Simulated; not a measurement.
Input (CCSD(T)/aug-cc-pV(D+d)Z):
A basis named .json is the Basis Set Exchange file of that set.

Input:
```yaml
crystal:
  periodic: [false, false, false]
  atoms:
    - {symbol: Al, position_ang: [-0.00000000, -0.00000000, -0.11472573]}
    - {symbol: H, position_ang: [0.00000000, 0.00000000, 1.49143454]}
basis:
  gaussian:
    orbitals: aug-cc-pV_D+d_Z.json
magnetization: {spin_polarized: true, initial_magnetization: 2}
correlation: {method: ccsd_t, electrons: outside_noble_gas}
output: {forces: true}
```

Output:

```
Functional definition: HF
integrals: 0.02 GiB planned
425 factors; integrals over basis functions are off by at most 7.6e-4 eV
mean field: 0.07 GiB planned
mean field evaluation 1: about -6595.6305 eV, gradient 5.5e0 eV
mean field evaluation 2: about -6595.6308 eV, gradient 5.5e0 eV
mean field evaluation 4: about -6596.3305 eV, gradient 1.1e0 eV
mean field evaluation 8: about -6596.3956 eV, gradient 1.0e-2 eV
mean field evaluation 16: about -6596.3913 eV, gradient 2.8e-1 eV
mean field evaluation 32: about -6596.3953 eV, gradient 8.3e-2 eV
mean field evaluation 64: about -6596.3956 eV, gradient 2.9e-2 eV
mean field -6596.39561253 eV, -242.4130675630 hartree, gradient 6.3e-6 eV, S^2 2.007659; 3 other end points of the search recorded, 0 dependent functions left out
determinant -6596.39561253 eV, -242.4130675630 hartree, with singles and doubles -6597.78577220 eV, -242.4641549885 hartree
determinant -6592.94439444 eV, -242.2862376374 hartree, with singles and doubles -6594.28569053 eV, -242.3355293598 hartree
5 core orbitals not correlated
reference -6596.39561253 eV, -242.4130675630 hartree; 3, 1 occupied and 33, 35 virtual orbitals, 425 factors
densities: 0.10 GiB planned
second order -0.98307119 eV of doubles, -0.00000000 eV of singles
coupled cluster: 0.09 GiB planned
cycle   1  -1.38103643 eV  change   -5.3e-2 eV  update   1.8e-2
cycle   2  -1.38689005 eV  change   -5.9e-3 eV  update   7.3e-3
cycle   3  -1.39185989 eV  change   -5.0e-3 eV  update   2.8e-3
cycle   4  -1.39361966 eV  change   -1.8e-3 eV  update   1.2e-3
cycle   5  -1.39410169 eV  change   -4.8e-4 eV  update   5.1e-4
cycle   6  -1.39423146 eV  change   -1.3e-4 eV  update   1.9e-4
cycle   7  -1.39426737 eV  change   -3.6e-5 eV  update   5.5e-5
cycle   8  -1.39426383 eV  change    3.5e-6 eV  update   1.6e-5
cycle   9  -1.39426062 eV  change    3.2e-6 eV  update   4.9e-6
cycle  10  -1.39426078 eV  change   -1.6e-7 eV  update   1.7e-6
cycle  11  -1.39426090 eV  change   -1.2e-7 eV  update   6.0e-7
perturbative correction -0.03115551 eV, -0.0011449438 hartree
the calculation of the forces begins
mean field evaluation 96: about -6596.3954 eV, gradient 1.6e-2 eV
Total energy: -6597.82102893 eV, -242.4654506496 hartree
Atom 0 at    -0.000000    -0.000000    -0.114726 Å, force     0.000000    -0.000000    -0.016811 eV/Å
Atom 1 at     0.000000     0.000000     1.491435 Å, force    -0.000000     0.000000     0.016811 eV/Å
Dipole moment:    -0.000000    -0.000000    -0.117700 e Å
```

This is an excited triplet: at this geometry the singlet lies 1.87 eV lower at CCSD(T)/CBS(aug-cc-pV(T+d)Z,aug-cc-pV(Q+d)Z).
